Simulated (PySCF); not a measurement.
# Thioacrolein (C3H4S): NMR shifts, electronic excitations and K edges in gas and solvents

Aim: compute the NMR shifts, electronic excitations and K edges of Thioacrolein (C3H4S) (`C=CC=S`), and see what a dielectric continuum does where one was used.

The runs use PySCF 2.14.0, with density-fitted response routines of our own; the level of theory stands in each step. All values are computed, except where a source is named. Atoms count from 0, in the outputs and in this text.

## Step 1: The molecule as given

8 atoms, charge 0, multiplicity 1; geometry from: GFN2-xTB. The atoms were then displaced at random by about 0.01 Å, so the start is not that level's minimum.

Bonds of the start (Å): C0–C1 1.30, C1–C2 1.42, C2–S3 1.67, C0–H4 1.09, C0–H5 1.11, C1–H6 1.08, C2–H7 1.09.

## Step 2: Optimising the geometry at PBE0-D3(BJ)/def2-SVP

What the job is given:

```
{"job": {"xc": "PBE0", "basis": "def2-SVP", "d3": "d3bj", "grid": 1, "shake": 0.01, "kind": "geom"}, "charge": 0, "multiplicity": 1}
C     -1.236830     0.158750    -0.077880
C     -0.105290    -0.452200     0.126610
C      1.151270     0.183990    -0.043120
S      2.625930    -0.564480     0.211300
H     -2.208840    -0.314680     0.033680
H     -1.288420     1.222060    -0.392230
H     -0.069460    -1.486050     0.438070
H      1.186780     1.233480    -0.348880
```

Started as:

```console
$ OMP_NUM_THREADS=1 python probes_run.py task.json out
```

One launch serves the whole session: the jobs run in the order shown.

The log of the run:

```text
step   0  E = -514.37656448  max force = 0.053039
step   1  E = -514.38041884  max force = 0.011378
step   2  E = -514.38071964  max force = 0.009189
step   3  E = -514.38121497  max force = 0.008604
step   4  E = -514.38139623  max force = 0.006820
step   5  E = -514.38166619  max force = 0.001899
step   6  E = -514.38165584  max force = 0.003231
step   7  E = -514.38174999  max force = 0.000356
step   8  E = -514.38175483  max force = 0.000090
optimisation converged
```

Run time: 33 s. Hardware: 1 thread of AMD EPYC, shared host; peak memory 0.34 GiB.

The steps of the relaxation:

```csv
step,energy from step 0 (eV),largest force component (eV/Å)
0,0.0000,2.7274
1,-0.1049,0.5851
2,-0.1131,0.4725
3,-0.1265,0.4424
4,-0.1315,0.3507
5,-0.1388,0.0977
6,-0.1385,0.1661
7,-0.1411,0.0183
8,-0.1412,0.0046
```

Close pairs (by a distance rule), those that changed most:

```
 bond  before (Å)  after (Å)  change (Å)
C2–S3       1.673      1.625      -0.049
C0–C1       1.302      1.344      +0.042
C1–C2       1.419      1.449      +0.030
C0–H5       1.110      1.095      -0.015
C1–H6       1.080      1.095      +0.015
C2–H7       1.094      1.104      +0.010
C0–H4       1.087      1.093      +0.006
```

The next job starts from the end point, and lists it.

```csv
at the end point,value
point group (found at 0.08 Å tolerance),Cs
"rotational constants (GHz, main isotopes)","46.211, 2.790, 2.632"
dipole moment (D),2.80
```

## Step 3: Shielding tensors: PBE0/pcSseg-1 in cyclohexane

What the job is given:

```
{"job": {"kind": "nmr", "xc": "PBE0", "basis": "pcSseg-1", "solvent": "cyclohexane", "pop": true}, "charge": 0, "multiplicity": 1}
C     -1.249617     0.213422     0.029698
C     -0.096409    -0.471212     0.115944
C      1.189962     0.148872    -0.126870
S      2.623920    -0.610698    -0.049691
H     -2.215857    -0.262576     0.213684
H     -1.257134     1.277116    -0.228885
H     -0.087325    -1.535148     0.374591
H      1.147144     1.221892    -0.381007
```

Method: GIAO PBE0/pcSseg-1 NMR shielding, non-relativistic, IEF-PCM cyclohexane.

The log of the run:

```text
coarse grid: 7368 points
cycle   1  E = -514.5100316921  dE =  3.620e-01  |g| = 2.389e-01  |ddm| = 2.640e+00
cycle   2  E = -514.4963294373  dE =  1.370e-02  |g| = 3.465e-01  |ddm| = 7.187e-01
cycle   3  E = -514.5285836670  dE = -3.225e-02  |g| = 7.394e-02  |ddm| = 4.368e-01
cycle   4  E = -514.5299467701  dE = -1.363e-03  |g| = 2.395e-02  |ddm| = 8.867e-02
cycle   5  E = -514.5301056951  dE = -1.589e-04  |g| = 6.323e-03  |ddm| = 3.488e-02
cycle   6  E = -514.5301157297  dE = -1.003e-05  |g| = 1.871e-03  |ddm| = 6.908e-03
cycle   7  E = -514.5301163836  dE = -6.539e-07  |g| = 8.687e-04  |ddm| = 1.891e-03
final grid: 66864 points
cycle   8  E = -514.5567452849  dE = -5.001e-06  |g| = 8.773e-03  |ddm| = 2.076e-02
cycle   9  E = -514.5566914366  dE =  5.385e-05  |g| = 1.596e-02  |ddm| = 2.558e-02
cycle  10  E = -514.5567670398  dE = -7.560e-05  |g| = 1.064e-03  |ddm| = 1.820e-02
cycle  11  E = -514.5567673323  dE = -2.925e-07  |g| = 2.466e-04  |ddm| = 1.104e-03
cycle  12  E = -514.5567673472  dE = -1.488e-08  |g| = 1.041e-04  |ddm| = 2.980e-04
cycle  13  E = -514.5567673499  dE = -2.652e-09  |g| = 3.018e-05  |ddm| = 9.330e-05
cycle  14  E = -514.5567673501  dE = -2.517e-10  |g| = 7.197e-06  |ddm| = 4.242e-05
converged SCF energy = -514.5567673501

GIAO shielding tensors (ppm)
atom      isotropic    diamagn.    paramagn.     s11        s22        s33       span
  0 C       37.155     255.332    -218.177    -80.235     32.079    159.621    239.857
  1 C       29.956     255.004    -225.047    -78.119     35.222    132.765    210.884
  2 C      -67.205     255.682    -322.887   -215.996   -118.598    132.979    348.975
  3 S     -590.499    1055.716   -1646.214  -2145.641   -333.558    707.703   2853.344
  4 H       24.323      29.070      -4.748     21.207     24.574     27.188      5.982
  5 H       25.079      30.315      -5.236     22.001     24.731     28.505      6.504
  6 H       24.388      30.731      -6.343     20.847     23.451     28.865      8.018
  7 H       20.264      29.865      -9.601     15.530     20.400     24.861      9.331
```

It took 12 s on 1 thread of AMD EPYC, shared host; peak memory 0.45 GiB.

Shifts follow as δ = σ(reference) − σ, with reference shieldings (ppm) from runs at the same level and on the same kind of geometry: 1H TMS 31.26, 13C TMS 184.8, 33S CS2 496. The references are single molecules in the same continuum.

| atoms | environment | σ (ppm) | δ (ppm) |
| --- | --- | --- | --- |
| C2 | thiocarbonyl carbon | -67.2 | 252.0 |
| C1 | alkene CH | 30.0 | 154.9 |
| C0 | terminal =CH2 carbon | 37.2 | 147.7 |
| H7 | hydrogen on a thiocarbonyl carbon | 20.26 | 10.99 |
| H4 | hydrogen on a terminal =CH2 carbon | 24.32 | 6.93 |
| H6 | hydrogen on an alkene CH | 24.39 | 6.87 |
| H5 | hydrogen on a terminal =CH2 carbon | 25.08 | 6.18 |
| S3 | thione sulfur | -590 | 1086 |

Charges from the same density, by scheme (e):

```csv
atoms,Mulliken,IAO,Hirshfeld,ESP fit
C0,-0.13,-0.25,-0.04,-0.48
C1,-0.16,-0.15,-0.05,0.16
C2,-0.20,-0.19,-0.01,-0.11
S3,-0.10,-0.07,-0.14,-0.21
```

Mayer bond orders: C0–C1 1.82, C1–C2 1.10, C2–S3 1.77.

## Step 4: Shielding tensors: PBE0/pcSseg-1 in water

Settings changed since step 3:

```diff
@@ -1,2 +1,2 @@
-{"job": {"kind": "nmr", "xc": "PBE0", "basis": "pcSseg-1", "solvent": "cyclohexane", "pop": true}, "charge": 0, "multiplicity": 1}
+{"job": {"kind": "nmr", "xc": "PBE0", "basis": "pcSseg-1", "solvent": "water", "pop": false}, "charge": 0, "multiplicity": 1}
 C     -1.249617     0.213422     0.029698
```

With the program's defaults for keys left out, this is: GIAO PBE0/pcSseg-1 NMR shielding, non-relativistic, IEF-PCM water.

The log of the run:

```text
coarse grid: 7368 points
cycle   1  E = -514.5172665664  dE =  3.549e-01  |g| = 2.286e-01  |ddm| = 2.638e+00
cycle   2  E = -514.5124225440  dE =  4.844e-03  |g| = 2.901e-01  |ddm| = 5.930e-01
cycle   3  E = -514.5332706603  dE = -2.085e-02  |g| = 5.999e-02  |ddm| = 3.128e-01
cycle   4  E = -514.5341453193  dE = -8.747e-04  |g| = 2.140e-02  |ddm| = 7.011e-02
cycle   5  E = -514.5342653140  dE = -1.200e-04  |g| = 5.629e-03  |ddm| = 2.574e-02
cycle   6  E = -514.5342729715  dE = -7.658e-06  |g| = 1.636e-03  |ddm| = 5.664e-03
final grid: 66864 points
cycle   7  E = -514.5608739078  dE = -9.677e-06  |g| = 7.647e-03  |ddm| = 1.966e-02
cycle   8  E = -514.5608452913  dE =  2.862e-05  |g| = 1.267e-02  |ddm| = 1.958e-02
cycle   9  E = -514.5608899247  dE = -4.463e-05  |g| = 9.519e-04  |ddm| = 1.280e-02
cycle  10  E = -514.5608901552  dE = -2.305e-07  |g| = 1.723e-04  |ddm| = 8.467e-04
cycle  11  E = -514.5608901622  dE = -6.955e-09  |g| = 7.398e-05  |ddm| = 2.050e-04
cycle  12  E = -514.5608901635  dE = -1.316e-09  |g| = 2.603e-05  |ddm| = 8.151e-05
cycle  13  E = -514.5608901637  dE = -1.796e-10  |g| = 7.907e-06  |ddm| = 3.021e-05
converged SCF energy = -514.5608901637

GIAO shielding tensors (ppm)
atom      isotropic    diamagn.    paramagn.     s11        s22        s33       span
  0 C       30.904     255.095    -224.191    -87.709     19.618    160.802    248.511
  1 C       29.915     255.072    -225.157    -75.668     32.507    132.906    208.574
  2 C      -70.192     255.820    -326.012   -216.814   -130.488    136.727    353.541
  3 S     -444.003    1056.159   -1500.162  -1765.686   -276.938    710.614   2476.300
  4 H       23.952      28.723      -4.771     20.707     24.279     26.871      6.164
  5 H       24.631      29.904      -5.273     21.495     24.401     27.998      6.503
  6 H       24.249      30.635      -6.387     20.851     23.308     28.586      7.735
  7 H       20.307      29.605      -9.298     15.390     20.189     25.341      9.951
```

Wall time 7.6 s (1 thread of AMD EPYC, shared host); peak memory 0.45 GiB.

Key values: δ C2 255.7, C1 155.6, C0 154.6, S3 939, H7 10.93, H4 7.29 ppm.

## Step 5: Excited states and response: PBE0/def2-SVPD

Settings changed since step 4:

```diff
@@ -1,2 +1,2 @@
-{"job": {"kind": "nmr", "xc": "PBE0", "basis": "pcSseg-1", "solvent": "water", "pop": false}, "charge": 0, "multiplicity": 1}
+{"job": {"kind": "uv", "xc": "PBE0", "basis": "def2-SVPD", "dynamic": true, "nstates": 6, "ntriplets": 0}, "charge": 0, "multiplicity": 1}
 C     -1.249617     0.213422     0.029698
```

Method: TDDFT PBE0/def2-SVPD, vertical, gas phase, core orbitals frozen in the response.

The log of the run:

```text
coarse grid: 7368 points
cycle   1  E = -514.3122203839  dE =  3.339e-01  |g| = 2.391e-01  |ddm| = 4.213e+00
cycle   2  E = -514.2857735432  dE =  2.645e-02  |g| = 3.889e-01  |ddm| = 1.215e+00
cycle   3  E = -514.3318762340  dE = -4.610e-02  |g| = 8.242e-02  |ddm| = 7.099e-01
cycle   4  E = -514.3337296267  dE = -1.853e-03  |g| = 2.239e-02  |ddm| = 1.631e-01
cycle   5  E = -514.3338737115  dE = -1.441e-04  |g| = 7.254e-03  |ddm| = 6.182e-02
cycle   6  E = -514.3338883920  dE = -1.468e-05  |g| = 1.199e-03  |ddm| = 1.592e-02
cycle   7  E = -514.3338886109  dE = -2.189e-07  |g| = 9.302e-04  |ddm| = 3.157e-03
final grid: 66864 points
cycle   8  E = -514.3873877213  dE = -2.700e-06  |g| = 8.870e-03  |ddm| = 6.128e-02
cycle   9  E = -514.3873120530  dE =  7.567e-05  |g| = 1.758e-02  |ddm| = 3.781e-02
cycle  10  E = -514.3874114247  dE = -9.937e-05  |g| = 1.193e-03  |ddm| = 2.814e-02
cycle  11  E = -514.3874118278  dE = -4.030e-07  |g| = 2.667e-04  |ddm| = 2.379e-03
cycle  12  E = -514.3874118476  dE = -1.988e-08  |g| = 1.082e-04  |ddm| = 6.197e-04
cycle  13  E = -514.3874118507  dE = -3.039e-09  |g| = 3.427e-05  |ddm| = 1.839e-04
cycle  14  E = -514.3874118510  dE = -3.375e-10  |g| = 6.401e-06  |ddm| = 6.757e-05
converged SCF energy = -514.3874118510

Static polarisability (au): isotropic 65.450, principal 39.680 51.169 105.499

Singlet excitations
state   eV       nm        f      main configurations
  1   2.1114    587.2   0.00003   H->L 0.99
  2   4.9208    252.0   0.51425   H-1->L 0.95
  3   5.6806    218.3   0.00080   H->L+1 0.99
  4   6.2546    198.2   0.00576   H-3->L 0.97
  5   6.2891    197.1   0.04089   H->L+2 0.85
  6   6.4803    191.3   0.00053   H-4->L 0.98
```

Wall time 13 s (1 thread of AMD EPYC, shared host); peak memory 0.52 GiB.

Frontier orbitals and where they lie:

| orbital | eV | atoms |
| --- | --- | --- |
| HOMO−3 | -10.76 | S3 54 %, C2 24 %, C0 7 % |
| HOMO−2 | -10.23 | C2 31 %, C1 27 %, S3 20 % |
| HOMO−1 | -7.84 | S3 35 %, C0 24 %, C1 19 % |
| HOMO | -6.60 | S3 77 %, C2 15 % |
| LUMO | -2.85 | S3 36 %, C2 28 %, C0 21 % |
| LUMO+1 | 0.41 | C1 34 %, C0 20 %, C2 19 % |
| LUMO+2 | 0.73 | C0 30 %, S3 24 %, H5 12 % |

With each of the 6 states as a Gaussian band of 0.4 eV half-width at 1/e, the curve within the window shown has maxima at 252 nm (ε 21,000), 197 nm (ε 1,900) L/(mol cm). Beyond the last state computed it falls off for lack of states. The curve at chosen wavelengths:

```csv
nm,ε (L/mol/cm)
183,420
208,1043
234,8428
259,18699
285,2766
310,106
336,2
361,0
387,0
412,0
438,0
463,0
489,0
514,1
540,1
565,1
591,1
616,1
642,1
667,1
693,1
718,0
744,0
769,0
795,0
820,0
```

Further results of this job:

| property | computed |
| --- | --- |
| dipole moment (D) | 3.07 |
| polarisability (Å³) | 9.70 |
| HOMO–LUMO gap (eV) | 3.75 |
| −ε(HOMO) (eV) | 6.60 |
| C6 with itself (au) | 1318 |

(Part 1 of 2 ends here.)
